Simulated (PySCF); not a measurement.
## From a raw peak list to a structure

Formula C5H6O. The spectrum was simulated from the full spin Hamiltonian at 200 MHz with 0.6 Hz Lorentzian lines, from shifts rounded to 0.01 ppm and J to 0.1 Hz, couplings under 1 Hz left out.

Maxima in Hz from TMS (height), grouped by integral:
1H: 1485.9 (16), 1484.4 (20), 1483.7 (19), 1482.2 (18)
1H: 1457.0 (5), 1455.5 (18), 1454.0 (25), 1452.5 (17), 1451.0 (5)
1H: 1271.1 (33), 1268.9 (32)
3H: 428.8 (100), 427.2 (100)

¹³C{¹H} NMR (computed): δ 139.4, 136.2, 120.4, 110.1, 12.6.

PySCF calculation with structure optimised with PBE0-D3(BJ)/def2-SVP, spin–spin couplings from B3LYP/pcJ-1 (without the spin–dipole term) and KT3/pcSseg-2 with gauge-including orbitals; in vacuum, non-relativistic Hamiltonian, equivalent nuclei averaged, one computed conformer.

Chemical shifts δ = σref − σ; TMS for ¹H (σref 31.35) and ¹³C (σref 181.31), all at this level.

Task: Analyse the multiplets.

Result: ¹H NMR (200 MHz, computed): δ 7.42 (dd, J = 2.2, 1.5 Hz, 1H), 7.27 (quint, J = 1.5 Hz, 1H), 6.35 (d, J = 2.2 Hz, 1H), 2.14 (d, J = 1.5 Hz, 3H). These are first-order names from the parameters used; overlap and second-order distortion can hide them in the list.

Task: What is the compound?

Result: `Cc1ccoc1`.

Numbering as in the mapped SMILES `[CH3:1][c:2]1[cH:3][cH:4][o:5][cH:6]1`. Hydrogens are named by the atom that carries them.

1. δ 7.42: H(C4), hydrogen on an aromatic CH next to the ring oxygen, coupled to H(C3) (2.2 Hz), H(C6) (1.5 Hz).
2. δ 7.27: H(C6), hydrogen on an aromatic CH next to the ring oxygen, coupled to H(C1) and H(C4) (1.5 Hz).
3. δ 6.35: H(C3), hydrogen on an aromatic CH, coupled to H(C4) (2.2 Hz).
4. δ 2.14: H(C1), hydrogen on a methyl carbon on an aromatic ring, coupled to H(C6) (1.5 Hz).

The data come from this structure; uniqueness wasn't tested.

Multiplet labels drop couplings under 1 Hz and merge nearly equal ones. Unscaled 3J(H,H) at this level run about 10 % above measured values. Shifts are as computed, not scaled to solution data. Of 1211 compounds with measured shifts, 218 miss one by over three times the rms of a fit or turn the order of signals round; such compounds aren't used in these exercises.

Wall times with 12 atoms in the input: B3LYP/pcJ-1 indirect spin-spin coupling, 32 s; KT3/pcSseg-2 NMR shielding, 99 s. They ran on one thread (processor not recorded). This isn't a like-for-like benchmark.
